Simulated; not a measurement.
# NH₃ (triplet): inputs that go wrong

2 inputs are run for NH₃ (triplet) as typed; the log has to tell whether the result can be used and what must change.

Program: an electronic-structure code, Gaussian basis. Level of theory: the settings change from run to run. These are calculated values, not measurements.

14 further runs of the same task are left out: 4 that didn't finish, 10 set aside as unsound or not needed. Runs told in other sessions of the task aren't counted.

### Step 1. The geometry

The geometry is a PBE0/def2-TZVP stationary point (not a proven minimum) of the parent state, kept for this charge and spin.

4 atoms, charge 0, spin multiplicity 3.

Atoms are counted from 1 here; the program's logs count them from 0.

Bond lengths: N1–H2 1.012 Å, N1–H3 1.012 Å, N1–H4 1.012 Å. Angles: H2–N1–H3 107.1°, H2–N1–H4 107.1°, H3–N1–H4 107.1°.

### Step 2. Try 1

File in.yaml:

```yaml
crystal:
  periodic: [false, false, false]
  atoms:
    - {symbol: N, position_ang: [0.000346, -0.000071, -0.066679]}
    - {symbol: H, position_ang: [0.938533, 0.012953, 0.313733]}
    - {symbol: H, position_ang: [-0.482601, 0.808210, 0.305505]}
    - {symbol: H, position_ang: [-0.460745, -0.820176, 0.307354]}
basis:
  gaussian: {orbitals: "6-31++G**", fitting: {mean_field: def2-universal-jkfit}}
magnetization: {spin_polarized: false, initial_magnetization: 2}
correlation: {method: sc_nevpt2, electrons: outside_noble_gas, active_space: {window: {electrons: 4, orbitals: 4}, states: [{multiplicity: 3, weights: [1, 1]}], root: 2}}
accuracy: high
```

Started as:

```
dft run in.yaml --threads 1 --pin off --events-out ev --progress --plain --max-ram 2393MiB
```

The program printed:

```text
Error: the active space averages no state 2, counted from zero
```

Wall time 0.03 s (1 thread of Arm Neoverse N1, shared host).

What is wrong: The run was refused. The root asked for lies beyond the states averaged. To mend it, average more states or name a lower root.

### Step 3. Try 2

File in.yaml:

```yaml
crystal:
  periodic: [false, false, false]
  atoms:
    - {symbol: N, position_ang: [0.000346, -0.000071, -0.066679]}
    - {symbol: H, position_ang: [0.938533, 0.012953, 0.313733]}
    - {symbol: H, position_ang: [-0.482601, 0.808210, 0.305505]}
    - {symbol: H, position_ang: [-0.460745, -0.820176, 0.307354]}
basis:
  gaussian: {orbitals: STO-3G}
magnetization: {spin_polarized: false, initial_magnetization: 2}
correlation: {method: sc_nevpt2, electrons: all}
scf: {lower_state_search: light}
```

Same command.

The program printed:

```text
Error: this correlation method needs an active space: name one as the reference
```

Wall time 0.03 s (1 thread of Arm Neoverse N1, shared host).

Diagnosis: The run was refused. This method needs an active space and has none. Cure: add an active_space block.

### Step 4. Summary

```
try                  level    ended                                               cause    time
  1  NEVPT2(4,4)/6-31++G**  refused  the root asked for lies beyond the states averaged  0.03 s
  2     'sc_nevpt2'/STO-3G  refused      this method needs an active space and has none  0.03 s
```

2 refused.
